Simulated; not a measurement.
A run for the program: FCI/cc-pVDZ on OH, 2S+1 = 2, a point of a bond scan (R = 0.879 Å).

Input:
```yaml
crystal:
  periodic: [false, false, false]
  atoms:
    - {symbol: O, position_ang: [-0.00000000, -0.00000000, -0.10853160]}
    - {symbol: H, position_ang: [0.00000000, 0.00000000, 0.77057438]}
basis:
  gaussian:
    orbitals: cc-pVDZ
magnetization: {spin_polarized: false, initial_magnetization: 1}
correlation: {method: fci, electrons: outside_noble_gas}
```

The log:

```
WARN dft: RAYON_NUM_THREADS=1 ignored (pool sized by the plan → 1); use --threads N
Functional definition: HF
integrals: 0.00 GiB planned
276 factors; integrals over basis functions are off by at most 1.2e-7 eV
mean field: 0.04 GiB planned
mean field evaluation 1: about -2050.9337 eV, gradient 1.3e1 eV
mean field evaluation 2: about -2050.9341 eV, gradient 1.3e1 eV
mean field evaluation 4: about -2051.2617 eV, gradient 1.1e0 eV
mean field evaluation 8: about -2051.2642 eV, gradient 1.5e-4 eV
mean field evaluation 16: about -2051.2642 eV, gradient 1.0e-6 eV
mean field -2051.26420985 eV, -75.3825693152 hartree, gradient 1.0e-6 eV, S^2 0.750000; 2 other end points of the search recorded, 0 dependent functions left out
1 core orbitals not correlated
reference -2051.26420985 eV, -75.3825693152 hartree; 4, 3 occupied and 14, 15 virtual orbitals, 276 factors
configuration interaction: 0.39 GiB planned
state -2055.77634579 eV, -75.5483872524 hartree
Total energy: -2055.77634579 eV, -75.5483872524 hartree
```

The run converged.

Cost: around 1.7 core-seconds (rough).
